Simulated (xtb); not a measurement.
xtb input (GFN2-xTB):

```bash
xtb mol.xyz --gfn 2 --sp --chrg 1 --uhf 1
```
mol.xyz:
```
3

O      0.02020823     1.01983024     0.03651820
H     -0.91858206     1.34752059     0.03195986
Cl     0.04452448    -0.55918603    -0.01906502
```

End of the output:

```
         :::::::::::::::::::::::::::::::::::::::::::::::::::::
         ::                     SUMMARY                     ::
         :::::::::::::::::::::::::::::::::::::::::::::::::::::
         :: total energy              -8.475979682378 Eh    ::
         :: gradient norm              0.016969966291 Eh/a0 ::
         :: HOMO-LUMO gap              5.787188139320 eV    ::
         ::.................................................::
         :: SCC energy                -8.490498075193 Eh    ::
         :: -> isotropic ES            0.153908480196 Eh    ::
         :: -> anisotropic ES         -0.003548429413 Eh    ::
         :: -> anisotropic XC         -0.004998343399 Eh    ::
         :: -> dispersion             -0.000458703876 Eh    ::
         :: repulsion energy           0.014518392815 Eh    ::
         :: add. restraining           0.000000000000 Eh    ::
         :: total charge               1.000000000000 e     ::
         :::::::::::::::::::::::::::::::::::::::::::::::::::::

           -------------------------------------------------
          |                Property Printout                |
           -------------------------------------------------

    * Orbital Energies and Occupations

         #    Occupation            Energy/Eh            Energy/eV
      -------------------------------------------------------------
         1        2.0000           -1.3555022             -36.8851
         2        2.0000           -1.0287715             -27.9943
         3        2.0000           -0.9343745             -25.4256
         4        2.0000           -0.8949371             -24.3525
         5        2.0000           -0.8760985             -23.8399
         6        2.0000           -0.7684377             -20.9103
         7        1.0000           -0.7489086             -20.3788 (HOMO)
         8                         -0.5362334             -14.5917 (LUMO)
         9                         -0.3222003              -8.7675
        10                         -0.3212879              -8.7427
        11                         -0.3189520              -8.6791
        12                         -0.3058941              -8.3238
        13                         -0.1751138              -4.7651
Note: The following floating-point exceptions are signalling: IEEE_UNDERFLOW_FLAG IEEE_DENORMAL
normal termination of xtb
        14                         -0.1015375              -2.7630
      -------------------------------------------------------------
                  HL-Gap            0.2126753 Eh            5.7872 eV
             Fermi-level           -0.7006221 Eh          -19.0649 eV

     #   Z          covCN         q      C6AA      α(0)
     1   8 O        1.739    -0.051    15.152     5.256
     2   1 H        0.808     0.460     0.388     0.978
     3  17 Cl       0.946     0.591    83.199    13.955

 Mol. C6AA /au·bohr⁶  :        185.042970
 Mol. C8AA /au·bohr⁸  :       6147.906218
 Mol. α(0) /au        :         20.188595

Wiberg/Mayer (AO) data.
largest (>0.10) Wiberg bond orders for each atom

 ---------------------------------------------------------------------------
     #   Z sym  total        # sym  WBO       # sym  WBO       # sym  WBO
 ---------------------------------------------------------------------------
     1   8 O    2.311 --     3 Cl   1.532     2 H    0.780
     2   1 H    0.788 --     1 O    0.780
     3  17 Cl   1.541 --     1 O    1.532
 ---------------------------------------------------------------------------

Topologies differ in total number of bonds
Writing topology from bond orders to xtbtopo.mol

molecular dipole:
                 x           y           z       tot (Debye)
 q only:       -0.751       0.448       0.003
   full:       -0.777      -0.053      -0.015       1.980
molecular quadrupole (traceless):
                xx          xy          yy          xz          yz          zz
 q only:       -0.337      -3.135       2.757      -0.075       0.130      -2.419
  q+dip:        0.176      -4.073       2.233      -0.100       0.094      -2.408
   full:       -0.754      -4.052       2.856      -0.120       0.106      -2.102

           -------------------------------------------------
          | TOTAL ENERGY               -8.475979682378 Eh   |
          | GRADIENT NORM               0.016969966291 Eh/α |
          | HOMO-LUMO GAP               5.787188139320 eV   |
           -------------------------------------------------

------------------------------------------------------------------------
------------------------------------------------------------------------
 total:
 SCF:
```
